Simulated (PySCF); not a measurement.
# C₄H₇FO: spin-spin couplings at several levels of theory, part 3 of 4

PySCF 2.14.0. Atoms count from 0. Earlier steps stand in the parts before.

**8. Indirect couplings: CAM-B3LYP/pcJ-1**

Job settings and geometry (Å):

```
{"job": {"kind": "j", "xc": "CAM-B3LYP", "basis": "pcJ-1"}, "charge": 0, "multiplicity": 1}
C     -1.877746    -0.966900    -0.282274
C     -0.853042     0.135172    -0.186268
F     -1.103610     0.899879     0.936452
C      0.556375    -0.386117    -0.089420
C      1.682208     0.361659    -0.642859
O      1.148119    -0.762309    -1.310883
H     -1.832379    -1.608757     0.610960
H     -2.891189    -0.548623    -0.359335
H     -1.680829    -1.584103    -1.171464
H     -0.915515     0.794359    -1.070833
H      0.737489    -1.069689     0.753674
H      1.501613     1.332699    -1.122047
H      2.682493     0.229522    -0.211804
```

Method: CAM-B3LYP/pcJ-1 indirect spin-spin coupling, non-relativistic, gas phase.

Log:

```text
coarse grid: 10856 points
cycle   1  E = -331.3652277313  dE =  9.137e-01  |g| = 7.687e-01  |ddm| = 2.777e+00
cycle   2  E = -331.3020641901  dE =  6.316e-02  |g| = 1.029e+00  |ddm| = 1.032e+00
cycle   3  E = -331.4675413948  dE = -1.655e-01  |g| = 6.799e-02  |ddm| = 5.900e-01
cycle   4  E = -331.4681126141  dE = -5.712e-04  |g| = 3.980e-02  |ddm| = 5.633e-02
cycle   5  E = -331.4683589315  dE = -2.463e-04  |g| = 9.898e-03  |ddm| = 2.604e-02
cycle   6  E = -331.4683720246  dE = -1.309e-05  |g| = 3.058e-03  |ddm| = 7.997e-03
cycle   7  E = -331.4683738752  dE = -1.851e-06  |g| = 3.643e-04  |ddm| = 2.050e-03
final grid: 105248 points
cycle   8  E = -331.5311185389  dE = -1.445e-04  |g| = 5.380e-03  |ddm| = 1.265e-02
cycle   9  E = -331.5311173479  dE =  1.191e-06  |g| = 5.901e-03  |ddm| = 6.300e-03
cycle  10  E = -331.5311228766  dE = -5.529e-06  |g| = 7.192e-04  |ddm| = 3.272e-03
cycle  11  E = -331.5311229337  dE = -5.714e-08  |g| = 3.392e-04  |ddm| = 5.607e-04
cycle  12  E = -331.5311229552  dE = -2.153e-08  |g| = 6.401e-05  |ddm| = 2.256e-04
cycle  13  E = -331.5311229558  dE = -5.676e-10  |g| = 2.228e-05  |ddm| = 4.371e-05
converged SCF energy = -331.5311229558

Indirect spin-spin couplings (Hz)
  i      j    bonds     total        FC       PSO       DSO        SD
  0 C    1 C    1     41.283    42.087    -1.057     0.253         -
  0 C    2 F    2     23.653    24.560    -1.682    -0.075     0.851
  0 C    3 C    2      1.389     1.516    -0.171     0.044         -
  0 C    4 C    3      3.673     3.766    -0.011    -0.083         -
  0 C    5 O    3      0.343     0.305     0.036     0.003         -
  0 C    6 H    1    130.816   129.016     1.082     0.719         -
  0 C    7 H    1    134.301   132.544     1.074     0.683         -
  0 C    8 H    1    129.563   127.763     1.106     0.694         -
  0 C    9 H    2     -0.193    -0.066    -0.018    -0.110         -
  0 C   10 H    3      2.906     2.887    -0.010     0.029         -
  0 C   11 H    4     -0.322    -0.286     0.224    -0.259         -
  0 C   12 H    4      0.710     0.737     0.323    -0.350         -
  1 C    2 F    1   -211.787  -264.415    28.547     0.876    23.204
  1 C    3 C    1     55.938    56.632    -1.036     0.342         -
  1 C    4 C    2     -0.753    -0.564    -0.199     0.010         -
  1 C    5 O    2     -3.514    -4.042     0.540    -0.012         -
  1 C    6 H    2     -6.740    -6.651    -0.087    -0.002         -
  1 C    7 H    2     -5.923    -5.787    -0.114    -0.023         -
  1 C    8 H    2      1.662     1.629    -0.011     0.044         -
  1 C    9 H    1    152.471   151.831    -0.687     1.327         -
  1 C   10 H    2      4.968     5.035    -0.065    -0.003         -
  1 C   11 H    3      2.387     2.475    -0.241     0.153         -
  1 C   12 H    3      0.504     0.557     0.334    -0.387         -
  2 F    3 C    2     35.482    38.661    -3.078     0.149    -0.251
  2 F    4 C    3     -0.079    -0.335     0.242    -0.089     0.103
  2 F    5 O    3      7.835     5.918     4.153     0.206    -2.442
  2 F    6 H    3     10.205     9.242     1.523    -0.189    -0.371
  2 F    7 H    3      7.077     6.122     1.588    -0.244    -0.389
  2 F    8 H    3     52.799    54.099     0.935    -2.043    -0.192
  2 F    9 H    2     52.856    48.088     9.124    -0.895    -3.462
  2 F   10 H    3     -0.170    -0.971     1.257    -0.172    -0.284
  2 F   11 H    4      0.203    -0.226     0.872    -0.117    -0.326
  2 F   12 H    4      1.613     1.565     1.129    -0.906    -0.175
  3 C    4 C    1     30.585    31.137    -0.794     0.242         -
  3 C    5 O    1     26.720    26.749     0.086    -0.115         -
  3 C    6 H    3      4.896     4.951    -0.224     0.169         -
  3 C    7 H    3     10.496    10.537     0.324    -0.365         -
  3 C    8 H    3      0.444     0.494    -0.193     0.142         -
  3 C    9 H    2     -3.673    -3.671    -0.106     0.105         -
  3 C   10 H    1    177.724   176.825    -0.374     1.272         -
  3 C   11 H    2     -1.897    -1.981     0.343    -0.260         -
  3 C   12 H    2     -1.526    -1.593     0.344    -0.278         -
  4 C    5 O    1     27.067    27.258    -0.101    -0.090         -
  4 C    6 H    4     -0.228    -0.173     0.267    -0.322         -
  4 C    7 H    4      1.356     1.386     0.328    -0.357         -
  4 C    9 H    3      3.501     3.424    -0.053     0.130         -
  4 C   10 H    2     -0.296    -0.329     0.340    -0.307         -
  4 C   11 H    1    179.721   178.902    -0.133     0.953         -
  4 C   12 H    1    180.650   179.836    -0.097     0.911         -
  5 O    8 H    4     -0.463    -0.417     0.088    -0.133         -
  5 O    9 H    3     -0.869    -0.724    -0.094    -0.051         -
  5 O   10 H    2     -6.735    -6.013    -0.908     0.186         -
  5 O   11 H    2     -6.169    -5.390    -0.993     0.215         -
  5 O   12 H    2     -6.334    -5.544    -1.016     0.226         -
  6 H    7 H    2    -13.358   -13.473     2.486    -2.371         -
  6 H    8 H    2    -14.741   -14.856     2.464    -2.349         -
  6 H    9 H    3     14.130    14.254     2.616    -2.740         -
  6 H   10 H    4     -0.174    -0.248    -1.310     1.383         -
  7 H    8 H    2    -15.141   -15.241     2.559    -2.460         -
  7 H    9 H    3      5.080     5.151     0.120    -0.191         -
  7 H   10 H    4     -0.345    -0.279     1.477    -1.543         -
  7 H   11 H    5     -0.269    -0.187     0.859    -0.941         -
  8 H    9 H    3      1.780     1.827     0.117    -0.163         -
  8 H   10 H    4     -0.175    -0.093     0.299    -0.381         -
  9 H   10 H    3      9.024     9.128     2.633    -2.737         -
  9 H   12 H    4     -0.163    -0.103     1.584    -1.644         -
 10 H   11 H    3      1.726     1.804     2.769    -2.847         -
 10 H   12 H    3      3.510     3.621     0.130    -0.242         -
 11 H   12 H    2      5.393     5.337     2.884    -2.827         -
```

It took 46 s on 1 thread of Arm Neoverse V2, shared host; peak memory 1.1 GiB.

In short: J(C1,F2) -211.8 Hz, J(C4,H12) 180.7 Hz, J(C4,H11) 179.7 Hz (means over like pairs).

**9. Indirect couplings: BHandHLYP/pcJ-1**

Same as in step 8 but for these lines:

```diff
@@ -1,2 +1,2 @@
-{"job": {"kind": "j", "xc": "CAM-B3LYP", "basis": "pcJ-1"}, "charge": 0, "multiplicity": 1}
+{"job": {"kind": "j", "xc": "BHandHLYP", "basis": "pcJ-1"}, "charge": 0, "multiplicity": 1}
 C     -1.877746    -0.966900    -0.282274
```

With the program's defaults for keys left out, this is: BHandHLYP/pcJ-1 indirect spin-spin coupling, non-relativistic, gas phase.

Log:

```text
coarse grid: 10856 points
cycle   1  E = -331.3510683827  dE =  9.274e-01  |g| = 7.125e-01  |ddm| = 2.757e+00
cycle   2  E = -331.3297414592  dE =  2.133e-02  |g| = 8.414e-01  |ddm| = 8.894e-01
cycle   3  E = -331.4431941459  dE = -1.135e-01  |g| = 6.442e-02  |ddm| = 5.034e-01
cycle   4  E = -331.4437635556  dE = -5.694e-04  |g| = 3.749e-02  |ddm| = 5.692e-02
cycle   5  E = -331.4439875972  dE = -2.240e-04  |g| = 8.218e-03  |ddm| = 2.528e-02
cycle   6  E = -331.4439975327  dE = -9.935e-06  |g| = 2.171e-03  |ddm| = 6.766e-03
final grid: 105248 points
cycle   7  E = -331.4844980056  dE = -6.507e-05  |g| = 2.999e-03  |ddm| = 1.083e-02
cycle   8  E = -331.4844980241  dE = -1.846e-08  |g| = 2.936e-03  |ddm| = 3.431e-03
cycle   9  E = -331.4844995386  dE = -1.514e-06  |g| = 4.538e-04  |ddm| = 1.739e-03
cycle  10  E = -331.4844995665  dE = -2.795e-08  |g| = 2.027e-04  |ddm| = 3.637e-04
cycle  11  E = -331.4844995744  dE = -7.862e-09  |g| = 2.697e-05  |ddm| = 1.468e-04
cycle  12  E = -331.4844995745  dE = -1.025e-10  |g| = 1.295e-05  |ddm| = 2.379e-05
converged SCF energy = -331.4844995745

Indirect spin-spin couplings (Hz)
  i      j    bonds     total        FC       PSO       DSO        SD
  0 C    1 C    1     50.164    50.960    -1.048     0.252         -
  0 C    2 F    2     28.106    29.018    -1.617    -0.075     0.780
  0 C    3 C    2      0.223     0.346    -0.167     0.044         -
  0 C    4 C    3      4.012     4.100    -0.005    -0.083         -
  0 C    5 O    3      0.301     0.262     0.036     0.003         -
  0 C    6 H    1    143.135   141.392     1.032     0.711         -
  0 C    7 H    1    146.733   145.034     1.024     0.676         -
  0 C    8 H    1    142.121   140.383     1.053     0.685         -
  0 C    9 H    2     -1.731    -1.611    -0.008    -0.112         -
  0 C   10 H    3      2.879     2.860    -0.009     0.028         -
  0 C   11 H    4     -0.383    -0.349     0.225    -0.259         -
  0 C   12 H    4      0.710     0.736     0.324    -0.351         -
  1 C    2 F    1   -188.747  -240.121    27.437     0.877    23.061
  1 C    3 C    1     65.938    66.623    -1.026     0.341         -
  1 C    4 C    2     -1.426    -1.245    -0.191     0.010         -
  1 C    5 O    2     -4.307    -4.815     0.519    -0.012         -
  1 C    6 H    2     -8.516    -8.434    -0.078    -0.004         -
  1 C    7 H    2     -7.686    -7.558    -0.104    -0.024         -
  1 C    8 H    2      0.017    -0.014    -0.012     0.043         -
  1 C    9 H    1    166.925   166.277    -0.667     1.315         -
  1 C   10 H    2      4.190     4.253    -0.059    -0.005         -
  1 C   11 H    3      2.622     2.706    -0.236     0.152         -
  1 C   12 H    3      0.664     0.714     0.337    -0.388         -
  2 F    3 C    2     41.097    44.163    -2.899     0.149    -0.317
  2 F    4 C    3     -0.019    -0.259     0.230    -0.089     0.098
  2 F    5 O    3      5.448     3.749     3.978     0.206    -2.485
  2 F    6 H    3      9.636     8.742     1.487    -0.192    -0.400
  2 F    7 H    3      6.723     5.823     1.563    -0.247    -0.415
  2 F    8 H    3     56.249    57.530     1.015    -2.044    -0.252
  2 F    9 H    2     58.919    54.560     8.880    -0.903    -3.618
  2 F   10 H    3     -0.543    -1.324     1.257    -0.176    -0.301
  2 F   11 H    4      0.247    -0.168     0.863    -0.118    -0.330
  2 F   12 H    4      1.249     1.211     1.127    -0.908    -0.182
  3 C    4 C    1     37.874    38.512    -0.880     0.242         -
  3 C    5 O    1     24.531    24.433     0.212    -0.114         -
  3 C    6 H    3      4.975     5.028    -0.221     0.168         -
  3 C    7 H    3     10.992    11.031     0.326    -0.365         -
  3 C    8 H    3      0.532     0.578    -0.188     0.142         -
  3 C    9 H    2     -5.294    -5.295    -0.102     0.102         -
  3 C   10 H    1    192.129   191.230    -0.361     1.260         -
  3 C   11 H    2     -3.046    -3.113     0.328    -0.261         -
  3 C   12 H    2     -2.716    -2.768     0.331    -0.279         -
  4 C    5 O    1     24.885    24.898     0.077    -0.090         -
  4 C    6 H    4     -0.250    -0.197     0.268    -0.322         -
  4 C    7 H    4      1.560     1.590     0.328    -0.357         -
  4 C    9 H    3      3.603     3.528    -0.054     0.129         -
  4 C   10 H    2     -1.386    -1.408     0.330    -0.308         -
  4 C   11 H    1    194.653   193.841    -0.129     0.941         -
  4 C   12 H    1    195.756   194.950    -0.092     0.899         -
  5 O    8 H    4     -0.447    -0.402     0.088    -0.133         -
  5 O    9 H    3     -0.762    -0.604    -0.107    -0.051         -
  5 O   10 H    2     -7.239    -6.519    -0.907     0.187         -
  5 O   11 H    2     -6.813    -6.042    -0.987     0.216         -
  5 O   12 H    2     -6.936    -6.155    -1.009     0.228         -
  6 H    7 H    2    -16.264   -16.362     2.487    -2.389         -
  6 H    8 H    2    -17.692   -17.791     2.466    -2.367         -
  6 H    9 H    3     15.062    15.187     2.621    -2.746         -
  6 H   10 H    4     -0.213    -0.288    -1.306     1.382         -
  7 H    8 H    2    -18.092   -18.176     2.561    -2.478         -
  7 H    9 H    3      5.451     5.521     0.128    -0.199         -
  7 H   10 H    4     -0.356    -0.289     1.479    -1.545         -
  7 H   11 H    5     -0.307    -0.224     0.859    -0.942         -
  8 H    9 H    3      1.979     2.026     0.123    -0.171         -
  8 H   10 H    4     -0.175    -0.092     0.302    -0.385         -
  9 H   10 H    3      9.806     9.911     2.637    -2.742         -
  9 H   11 H    4     -0.186    -0.300    -1.767     1.881         -
  9 H   12 H    4     -0.168    -0.106     1.585    -1.647         -
 10 H   11 H    3      1.943     2.028     2.769    -2.853         -
 10 H   12 H    3      3.873     3.990     0.133    -0.250         -
 11 H   12 H    2      4.305     4.252     2.900    -2.847         -
```

It took 36 s on 1 thread of Arm Neoverse V2, shared host; peak memory 0.91 GiB.

In short: J(C4,H12) 195.8 Hz, J(C4,H11) 194.7 Hz, J(C3,H10) 192.1 Hz (means over like pairs).

**10. Spin-spin couplings: B3LYP/pcJ-0**

Same as in step 9 but for these lines:

```diff
@@ -1,2 +1,2 @@
-{"job": {"kind": "j", "xc": "BHandHLYP", "basis": "pcJ-1"}, "charge": 0, "multiplicity": 1}
+{"job": {"kind": "j", "xc": "B3LYP", "basis": "pcJ-0"}, "charge": 0, "multiplicity": 1}
 C     -1.877746    -0.966900    -0.282274
```

Method: B3LYP/pcJ-0 indirect spin-spin coupling, non-relativistic, gas phase.

Log:

```text
coarse grid: 10856 points
cycle   1  E = -330.9640514070  dE =  4.928e-01  |g| = 7.617e-01  |ddm| = 3.341e+00
cycle   2  E = -330.8299682808  dE =  1.341e-01  |g| = 1.158e+00  |ddm| = 1.599e+00
cycle   3  E = -331.0698332792  dE = -2.399e-01  |g| = 1.263e-01  |ddm| = 1.010e+00
cycle   4  E = -331.0725440677  dE = -2.711e-03  |g| = 5.568e-02  |ddm| = 1.379e-01
cycle   5  E = -331.0730518440  dE = -5.078e-04  |g| = 1.069e-02  |ddm| = 4.171e-02
cycle   6  E = -331.0730753597  dE = -2.352e-05  |g| = 2.072e-03  |ddm| = 1.162e-02
cycle   7  E = -331.0730761769  dE = -8.172e-07  |g| = 7.596e-04  |ddm| = 2.410e-03
final grid: 105248 points
cycle   8  E = -331.0131570523  dE = -9.793e-05  |g| = 5.279e-03  |ddm| = 1.107e-02
cycle   9  E = -331.0131559728  dE =  1.080e-06  |g| = 4.521e-03  |ddm| = 7.631e-03
cycle  10  E = -331.0131602043  dE = -4.232e-06  |g| = 1.351e-03  |ddm| = 5.080e-03
cycle  11  E = -331.0131604974  dE = -2.931e-07  |g| = 4.044e-04  |ddm| = 1.163e-03
cycle  12  E = -331.0131605271  dE = -2.966e-08  |g| = 7.521e-05  |ddm| = 3.410e-04
cycle  13  E = -331.0131605281  dE = -1.017e-09  |g| = 1.037e-05  |ddm| = 6.182e-05
cycle  14  E = -331.0131605281  dE = -1.671e-11  |g| = 4.193e-06  |ddm| = 1.094e-05
converged SCF energy = -331.0131605281

Indirect spin-spin couplings (Hz)
  i      j    bonds     total        FC       PSO       DSO        SD
  0 C    1 C    1     29.904    30.652    -1.008     0.261         -
  0 C    2 F    2     10.937    11.303    -1.419    -0.039     1.093
  0 C    3 C    2      0.527     0.628    -0.145     0.044         -
  0 C    4 C    3      2.921     3.040    -0.039    -0.080         -
  0 C    5 O    3      0.319     0.279     0.038     0.002         -
  0 C    6 H    1    114.877   113.030     1.022     0.825         -
  0 C    7 H    1    117.857   116.066     1.003     0.788         -
  0 C    8 H    1    113.520   111.681     1.039     0.801         -
  0 C    9 H    2     -0.330    -0.197    -0.051    -0.082         -
  0 C   10 H    3      2.453     2.430    -0.014     0.037         -
  0 C   11 H    4     -0.377    -0.260     0.137    -0.254         -
  0 C   12 H    4      0.473     0.617     0.200    -0.343         -
  1 C    2 F    1   -325.279  -369.309    22.578     1.027    20.424
  1 C    3 C    1     39.113    39.835    -1.068     0.347         -
  1 C    4 C    2     -1.053    -0.874    -0.193     0.013         -
  1 C    5 O    2     -1.573    -2.122     0.565    -0.016         -
  1 C    6 H    2     -5.705    -5.662    -0.066     0.023         -
  1 C    7 H    2     -5.078    -4.977    -0.103     0.002         -
  1 C    8 H    2      0.998     1.025    -0.092     0.066         -
  1 C    9 H    1    132.147   131.111    -0.395     1.431         -
  1 C   10 H    2      3.421     3.469    -0.068     0.019         -
  1 C   11 H    3      1.761     1.780    -0.177     0.158         -
  1 C   12 H    3      0.259     0.437     0.197    -0.375         -
  2 F    3 C    2     12.840    15.298    -2.708     0.178     0.072
  2 F    4 C    3     -0.381    -0.861     0.480    -0.074     0.074
  2 F    5 O    3     11.510    11.103     3.093     0.187    -2.873
  2 F    6 H    3      7.772     5.829     2.345    -0.095    -0.308
  2 F    7 H    3      4.355     2.655     2.182    -0.151    -0.331
  2 F    8 H    3     42.914    43.372     1.576    -1.922    -0.112
  2 F    9 H    2     38.827    32.891     9.729    -0.617    -3.177
  2 F   10 H    3     -0.332    -2.169     2.157    -0.076    -0.244
  2 F   11 H    4      0.642    -0.255     1.278    -0.069    -0.312
  2 F   12 H    4      3.555     3.417     1.189    -0.859    -0.193
  3 C    4 C    1     21.227    21.591    -0.623     0.260         -
  3 C    5 O    1     37.458    37.216     0.380    -0.137         -
  3 C    6 H    3      4.398     4.369    -0.142     0.171         -
  3 C    7 H    3     10.392    10.534     0.212    -0.355         -
  3 C    8 H    3      0.383     0.377    -0.139     0.145         -
  3 C    9 H    2     -3.327    -3.350    -0.104     0.127         -
  3 C   10 H    1    157.310   156.007    -0.058     1.361         -
  3 C   11 H    2     -2.189    -2.192     0.230    -0.227         -
  3 C   12 H    2     -1.866    -1.835     0.214    -0.245         -
  4 C    5 O    1     35.006    34.943     0.176    -0.113         -
  4 C    6 H    4     -0.349    -0.199     0.162    -0.312         -
  4 C    7 H    4      0.929     1.072     0.205    -0.348         -
  4 C    9 H    3      3.175     3.076    -0.041     0.139         -
  4 C   10 H    2     -1.110    -1.030     0.194    -0.273         -
  4 C   11 H    1    156.594   155.515     0.034     1.045         -
  4 C   12 H    1    157.037   155.986     0.048     1.003         -
  5 O    8 H    4     -0.259    -0.168     0.040    -0.131         -
  5 O    9 H    3     -0.691    -0.587    -0.041    -0.064         -
  5 O   10 H    2     -5.366    -4.637    -0.880     0.151         -
  5 O   11 H    2     -5.005    -4.190    -0.995     0.179         -
  5 O   12 H    2     -4.924    -4.125    -0.991     0.192         -
  6 H    7 H    2    -12.821   -12.068     1.384    -2.137         -
  6 H    8 H    2    -13.981   -13.245     1.367    -2.103         -
  6 H    9 H    3     12.820    13.765     1.687    -2.633         -
  6 H   10 H    4      0.235    -0.272    -0.887     1.393         -
  6 H   11 H    5     -0.483     0.042     0.769    -1.294         -
  6 H   12 H    5     -0.404     0.005     0.599    -1.007         -
  7 H    8 H    2    -14.553   -13.769     1.433    -2.217         -
  7 H    9 H    3      4.563     4.712    -0.037    -0.112         -
  7 H   10 H    4     -0.859    -0.329     0.962    -1.492         -
  7 H   11 H    5     -0.543    -0.170     0.547    -0.920         -
  7 H   12 H    5     -0.291     0.244     0.847    -1.382         -
  8 H    9 H    3      1.654     1.804    -0.066    -0.083         -
  8 H   10 H    4     -0.241    -0.048     0.146    -0.339         -
  8 H   11 H    5     -0.381    -0.008     0.428    -0.801         -
  8 H   12 H    5     -0.360     0.145     0.727    -1.231         -
  9 H   10 H    3      8.321     9.268     1.688    -2.634         -
  9 H   11 H    4      0.425    -0.271    -1.169     1.865         -
  9 H   12 H    4     -0.725    -0.129     0.995    -1.591         -
 10 H   11 H    3      0.722     1.775     1.695    -2.748         -
 10 H   12 H    3      2.889     3.129    -0.057    -0.183         -
 11 H   12 H    2      4.012     4.922     1.687    -2.597         -
```

Wall time 8.9 s (1 thread of Arm Neoverse V2, shared host); peak memory 0.55 GiB.

This run: J(C1,F2) -325.3 Hz, J(C3,H10) 157.3 Hz, J(C4,H12) 157.0 Hz (means over like pairs).

(Continued in part 4 of 4.)
